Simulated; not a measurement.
The input (input.yaml):

```yaml
crystal:
  periodic: [false, false, false]
  atoms:
    - { symbol: C, position_ang: [0.963061, -2.121338, 0.013634] }
    - { symbol: C, position_ang: [-0.238518, -1.129493, 0.189203] }
    - { symbol: C, position_ang: [0.060091, 0.422765, 0.366842] }
    - { symbol: C, position_ang: [0.766844, 0.954907, -1.03157] }
    - { symbol: C, position_ang: [-1.168654, 1.298967, 0.672235] }
    - { symbol: S, position_ang: [-1.622011, 2.102562, 2.020355] }
    - { symbol: H, position_ang: [1.546841, -2.126255, -0.925035] }
    - { symbol: H, position_ang: [0.369848, -3.070608, -0.029541] }
    - { symbol: H, position_ang: [1.572762, -2.080737, 0.950515] }
    - { symbol: H, position_ang: [-0.906296, -1.129504, -0.70946] }
    - { symbol: H, position_ang: [-0.852884, -1.485852, 1.053049] }
    - { symbol: H, position_ang: [0.811366, 0.562852, 1.151219] }
    - { symbol: H, position_ang: [0.896454, 2.12737, -0.819886] }
    - { symbol: H, position_ang: [1.713495, 0.38605, -1.272006] }
    - { symbol: H, position_ang: [-0.133956, 0.983925, -1.7572] }
    - { symbol: H, position_ang: [-1.762411, 1.438952, -0.352419] }
magnetization:
  spin_polarized: true
basis:
  gaussian: { orbitals: STO-3G }
hamiltonian:
  xc: pbe
  dispersion: d4
md:
  timestep: 0.5
  n_steps: 202
  ensemble: nvt_nose_hoover
  temperature: 500.0
  initial_velocities: maxwell_boltzmann
  seed: 70570
  nose_hoover: { tau: 50.0, chain_length: 5 }
```

Run as:

```bash
$ dft run input.yaml --threads 1 --pin off --max-ram 2048MiB --backend cpu --events-out ev --progress --plain --runs-dir out
```

Hardware: 1 thread of Arm Neoverse V1, with other jobs on the host.

**Question.** Roughly how long does this run take, and how much memory?

**Answer.** 19 min, with a peak of 0.13 GiB, for 203 ionic steps.
